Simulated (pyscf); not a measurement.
`[OH][Ga]` [singlet] + `[NH3]` -> `[O]=[GaH]` + `[NH3]`, a concerted two-bond exchange (singlet surface; H–O, H–N broken, Ga–H, H–N formed). Single points on ωB97X-D3(BJ)/def2-SVP structures (PySCF, gas phase). MP2 and CC: frozen core, UHF for open shells. ΔMP2 is the change of the MP2 total energy from the triple- to the quadruple-zeta basis. Energies in kcal/mol from the separated reactants.

Small-basis levels: PySCF, no dispersion term, spherical d functions. 

Q: Quick B3LYP/6-31G*+LANL2DZ single points give ΔE‡ = 60.8 kcal/mol and ΔE = +41.0 kcal/mol. What does CCSD(T)/def2-TZVPP + ΔMP2(QZVPP) give, and how far is the quick result from it?

A: CCSD(T)/def2-TZVPP + ΔMP2(QZVPP) gives ΔE‡ = 64.1 kcal/mol and ΔE = +43.4 kcal/mol. B3LYP/6-31G*+LANL2DZ lies 3.3 kcal/mol under it in the barrier and 2.4 kcal/mol under it in the reaction energy, so on this step it does not hold to within 3.0 kcal/mol. CCSD(T)/def2-TZVPP + ΔMP2(QZVPP) has limits of its own. On the reactant side the descent ends in a complex, 6.5 kcal/mol under the separated species and 73.6 kcal/mol under the saddle at ωB97X-D3(BJ)/def2-TZVP. The reactants may also form a dative adduct at HO–Ga [singlet]; it and routes through it were not searched. The products may also form a dative adduct at O=GaH; it and routes through it were not searched. At ωB97X-D3(BJ)/def2-TZVP the barrier from the zero used here is 67.1 kcal/mol. The same reactants have a lower exit, to H₂N–Ga [singlet] + H₂O (highest point, the separated products, at +13.5 kcal/mol at ωB97M-D3(BJ)/def2-TZVP, against +68.8 kcal/mol here). This is the saddle that the search found; another between the same sides may lie lower. The CCSD(T) − MP2 part came from the unnamed code, without density fitting, on the same reference. The frozen core leaves the outer d or s,p core shells of the metals and heavy elements correlated in the MP2 and CC values, and def2-TZVPP describes them poorly, which can shift differences by a few kcal/mol. In the def2 sets elements up to Kr have no core potential.
